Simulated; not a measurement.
The input, for the program:

```yaml
crystal:
  periodic: [false, false, false]
  atoms:
    - {symbol: B, position_ang: [0.064568, 0.023749, 0.874466]}
    - {symbol: B, position_ang: [-0.100306, 0.032123, -0.629537]}
    - {symbol: Cl, position_ang: [-0.023685, -0.000301, -2.315467]}
    - {symbol: H, position_ang: [0.059423, -0.055571, 2.070538]}
basis:
  gaussian: {orbitals: cc-pVDZ, point_charges: [{charge: 1.00, position_ang: [4.883, -0.597, 0.704]}]}
correlation: {active_space: {ras: {orbitals: [7, 0, 37], electrons: 14, max_holes: 2, max_particles: 2}, fixed_orbitals: true}}
output: {forces: true}
```

```sh
$ dft run in.yaml --threads 1 --pin off --events-out ev --progress --plain --max-ram 2393MiB
```

Output:

```
502 factors; integrals over basis functions are off by at most 1.3e-3 eV
mean field evaluation 1: about -13859.3503 eV, gradient 1.3e1 eV
mean field evaluation 2: about -13859.3520 eV, gradient 1.3e1 eV
mean field evaluation 4: about -13860.2502 eV, gradient 1.6e0 eV
mean field evaluation 8: about -13860.2645 eV, gradient 7.2e-3 eV
mean field evaluation 16: about -13860.2618 eV, gradient 5.4e-1 eV
mean field -13860.26449064 eV, -509.3553252064 hartree, gradient 2.5e-6 eV, S^2 0.000000; 4 other end points of the search recorded, 0 dependent functions left out
reference -13860.26449064 eV, -509.3553252064 hartree; 14, 14 occupied and 37, 37 virtual orbitals, 502 factors
state -13867.85364846 eV, -509.6342216122 hartree
the calculation of the forces begins
Total energy: -13867.85364846 eV, -509.6342216122 hartree
Atom 0 at     0.064568     0.023749     0.874466 Å, force     0.220394    -0.222946     1.400577 eV/Å
Atom 1 at    -0.100306     0.032123    -0.629537 Å, force     0.099816     0.066352    -0.570241 eV/Å
Atom 2 at    -0.023685    -0.000301    -2.315467 Å, force    -0.112657     0.004947    -0.431064 eV/Å
Atom 3 at     0.059423    -0.055571     2.070538 Å, force    -0.093914     0.132223    -0.395577 eV/Å
Dipole moment:    -0.138308     0.028379    -0.162113 e Å
```

Natural occupations: 1.9870 1.9712 1.9709 1.9669 1.9666 1.9634 1.9449 0.0382 0.0246 0.0242 0.0165 0.0130 0.0121 0.0107 0.0107 0.0104 0.0075 0.0073 0.0071 0.0062 0.0059 0.0051 0.0048 0.0047.

Forces (eV/Å):
```
B    0.220 -0.223  1.401
B    0.100  0.066 -0.570
Cl  -0.113  0.005 -0.431
H   -0.094  0.132 -0.396
```

Ran on 1 thread of Intel Xeon, shared host: 12 s wall, 0.24 GiB peak host memory.
